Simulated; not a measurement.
Reaction: C2H4O2 (SMILES COC=O) → CHO2 (SMILES O=C[O], doublet) + CH3 (SMILES [CH3], doublet) (the C-O bond breaks)
Each species at its own B3LYP-D3(BJ)/def2-TZVP minimum, one conformer.

Quantity: bond dissociation energy (electronic), in kcal/mol. Radicals and triplets start from unrestricted determinants; spin-orbit coupling is neglected. Cores are frozen in correlated methods. No relativity. CBS(X,Y): correlation extrapolated as X^-3, Hartree-Fock from the larger set. A bracket is a step between two methods taken in the basis named. Double hybrids freeze cores in their MP2 part. The UHF reference of CHO2 ([O]C=O, doublet) is spin-contaminated (<S^2> up to 0.04 over the pure value in the sets run). The determinant of CHO2 ([O]C=O, doublet) is a saddle point of the SCF energy; a lower one exists, which strains HF and MP2.

CCSD(T)/CBS(cc-pVTZ,cc-pVQZ) + [CCSDT(Q) - CCSD(T)]/cc-pVDZ gives 98.0 kcal/mol.

Q: What does PBE/def2-TZVPD give here, and how do the other levels compare?

A: PBE gives 85.6 kcal/mol, 12.4 kcal/mol below it. Differences of the others: PBE0/def2-TZVPD -5.7; B2PLYP/def2-TZVPD -3.3; CCSD(T)/CBS(cc-pVTZ,cc-pVQZ) 1.3 kcal/mol. Nearer than PBE: PBE0/def2-TZVPD, B2PLYP/def2-TZVPD, CCSD(T)/CBS(cc-pVTZ,cc-pVQZ).
